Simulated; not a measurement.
Input file:

```yaml
crystal:
  periodic: [false, false, false]
  atoms:
    - {symbol: Al, position_ang: [0.000000, 0.000000, 0.000000]}
    - {symbol: Be, position_ang: [0.000000, 0.000000, 2.412500]}
basis:
  gaussian: {orbitals: aug-cc-pVDZ}
total_charge: 1
correlation: {method: sc_nevpt2, electrons: outside_noble_gas, active_space: {window: {electrons: 4, orbitals: 8}, shells: [{species: Al, l: s, shell: 3}, {species: Al, l: p, shell: 3}, {species: Be, l: s, shell: 2}, {species: Be, l: p, shell: 2}]}}
```

```sh
$ dft run in.yaml --threads 1 --pin off --events-out ev --progress --plain --max-ram 2393MiB
```

Output:

```
833 factors; integrals over basis functions are off by at most 1.3e-7 eV
mean field evaluation 1: about -6972.5391 eV, gradient 3.3e0 eV
mean field evaluation 2: about -6972.5438 eV, gradient 3.3e0 eV
mean field evaluation 4: about -6972.6778 eV, gradient 2.7e-1 eV
mean field evaluation 8: about -6972.6784 eV, gradient 2.5e-6 eV
mean field evaluation 16: about -6972.6784 eV, gradient 1.4e-2 eV
mean field -6972.67844073 eV, -256.2412064457 hartree, gradient 1.0e-6 eV, S^2 0.000000; 1 other end points of the search recorded, 0 dependent functions left out; unrestricted orbitals would lower it
reference -6972.67844073 eV, -256.2412064457 hartree; 8, 8 occupied and 42, 42 virtual orbitals, 833 factors
state -6974.82753845 eV, -256.3201843300 hartree
state -6974.82753845 eV, -256.3201843300 hartree; corrected -6975.08908902 eV, -256.3297961364 hartree
Total energy: -6975.08908902 eV, -256.3297961364 hartree
Checks for a lower state left out: starts, orbital_swaps
```

Natural occupations: 1.9030 1.7841 0.1158 0.0556 0.0556 0.0353 0.0353 0.0152.

For the same geometry and basis full CI lies 107.8 meV lower.

Ran on 1 thread of Arm Neoverse V2, shared host: 0.87 s wall, 0.1 GiB peak host memory.
